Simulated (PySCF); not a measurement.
Species: C5H8O.
Atom-mapped SMILES: `[CH2:1]=[CH:2]/[CH:3]=[CH:4]\[CH2:5][OH:6]` (hydrogens: H7, H8 on C1; H9 on C2; H10 on C3; H11 on C4; H12, H13 on C5; H14 on O6)

Cartesian coordinates in Å at the PBE0-D3(BJ)/def2-SVP level; atoms count from 1:
```xyz
14
C5H8O angstrom
C      2.5395    0.6491   -0.5941
C      1.3338    0.3640   -0.0809
C      0.2901   -0.3272   -0.8209
C     -0.9286   -0.6754   -0.3668
C     -1.5045   -0.4201    0.9899
O     -2.7603    0.2074    0.9156
H      2.8048    0.3623   -1.6167
H      3.2997    1.1735   -0.0106
H      1.1169    0.6645    0.9496
H      0.5422   -0.5882   -1.8555
H     -1.6111   -1.1914   -1.0521
H     -1.6797   -1.3840    1.4978
H     -0.7977    0.1425    1.6287
H     -2.6451    1.0230    0.4161
```

The closed-shell ground state was solved at several levels (PySCF, density fitting, gas phase, non-relativistic).

| level | basis functions | HOMO (eV) | LUMO (eV) | gap (eV) | dipole (D) |
| --- | --- | --- | --- | --- | --- |
| B3LYP/pcJ-1 | 242 | -6.56 | -1.22 | 5.34 | 1.58 |
| CAM-B3LYP/def2-SVPD | 187 | -8.07 | -0.02 | 8.05 | 1.69 |
| PBE0/pcSseg-1 | 142 | -6.79 | -1.04 | 5.75 | 1.57 |

Estimate the row for wB97X-D/pcSseg-2, a basis of 328 functions; the other rows only guide the guess.

HOMO -8.55 eV, LUMO 0.64 eV, gap 9.19 eV, dipole 1.56 D.

Over all these levels, which gives the widest orbital gap and which the narrowest?

wB97X-D/pcSseg-2 (range-separated hybrid) has the widest, 9.19 eV, and B3LYP/pcJ-1 (global hybrid, 20 % exact exchange) the narrowest, 5.34 eV. Functional and basis both differ between the two, so the spread mixes both effects.

How far do the dipole and the HOMO energy spread over the levels?

The dipole runs from 1.56 to 1.69 D (mean 1.60 D) and the HOMO from -8.55 to -6.56 eV.

One conformer stands for the species.

Wall-clock times with 14 atoms in the input: PBE0/pcSseg-1 NMR shielding, 12 s; B3LYP/pcJ-1 indirect spin-spin coupling, 29 s; wB97X-D/pcSseg-2 NMR shielding, 56 s; TDDFT CAM-B3LYP/def2-SVPD, 68 s. They ran on one thread (processor not recorded). This isn't a like-for-like benchmark.
